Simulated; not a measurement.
Input:

Input:
```yaml
crystal:
  periodic: [false, false, false]
  atoms:
    - {symbol: S, position_ang: [-0.00000000, -0.00000000, -0.07935692]}
    - {symbol: H, position_ang: [0.00000000, 0.00000000, 1.26971067]}
basis:
  gaussian:
    orbitals: def2-TZVPD
hamiltonian:
  xc: {name: r2SCAN0}
total_charge: -1
output: {forces: true}
```

Question: Predict the final energy.

Answer: -398.80268 Eh (r2SCAN0/def2-TZVPD). The basis has 55 functions.
